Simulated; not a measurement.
## How far each method lies from UCCSDT(Q) for [NH2···H···S], triplet

Geometry: a point of a hydrogen-transfer path between rigid fragments, not a stationary point.

```xyz
5

N    -1.9863   -0.0116   -0.0181
H    -2.2836    0.9562   -0.0181
H    -2.2836   -0.4139    0.8622
H    -0.6173   -0.0116   -0.0181
S     1.0307   -0.0116   -0.0181
```

Basis cc-pVDZ. Correlated methods freeze the noble-gas cores, which leaves 14 electrons in 41 orbitals. Prefix R: restricted or restricted open-shell reference; prefix U: unrestricted. Active spaces: pair = (4e, 4o) about the gap; valence = (14e, 11o) chosen from the atoms' valence shells.

Full CI isn't at hand for all of this; UCCSDT(Q) serves as the reference, and is uncertain by about the last step of the cluster series. The frozen core follows each run's orbitals, which can shift R against U totals by a few meV.

For open shells CISD is restricted-active-space CI with the open shells as a complete middle space.

```
UHF ⟨S²⟩                          : 2.083
T1 diagnostic (RCCSD)             : 0.0628
largest doubles amplitude (RCCSD) : 0.084
T1 diagnostic (UCCSD)             : 0.0245
```

| level | E − E(UCCSDT(Q)) (kcal/mol) | share of correlation (%) | wall time |
| --- | --- | --- | --- |
| RHF | 214.97 | 0.00 | – |
| UHF | 204.34 | 4.94 | – |
| RMP2 | 33.07 | 84.62 | – |
| UMP2 | 31.31 | 85.43 | – |
| CISD | 28.14 | 86.91 | 5.5 s |
| RCCSD | 6.67 | 96.90 | – |
| UCCSD | 5.99 | 97.21 | – |
| RCCSD(T) | 1.30 | 99.40 | 14 s |
| UCCSD(T) | 1.13 | 99.47 | 30 s |
| BCCD(T) | 1.06 | 99.51 | 9.5 s |
| RCCSDT | 0.50 | 99.77 | – |
| UCCSDT | 0.43 | 99.80 | – |
| RCCSDT(Q) | 0.01 | 100.00 | 60 s |
| CASSCF (pair space) | 194.97 | 9.30 | – |
| NEVPT2 (pair space) | 26.13 | 87.84 | 4.4 s |
| MRCISD (pair space) | 20.94 | 90.26 | – |
| MRCISD+Q (pair space) | 2.79 | 98.70 | 4.8 s |
| CASSCF (valence space) | 156.91 | 27.01 | – |
| NEVPT2 (valence space) | 32.16 | 85.04 | 9.5 s |

The correlation energy at UCCSDT(Q), counted from RHF, is -9.322 eV. That run took 52 s on 1 thread of Arm Neoverse V2, shared host.

Times hold each run's SCF and search for its determinant on a shared host, so for small cases they say little of a method's own cost; they ran on 1 thread of Arm Neoverse V2.

Natural occupations of CASSCF (valence space) about the gap: 1.977 1.976 1.950 1.004 1.000 0.055 0.024 0.023; effectively unpaired electrons, Σ n²(2−n)², 2.03.
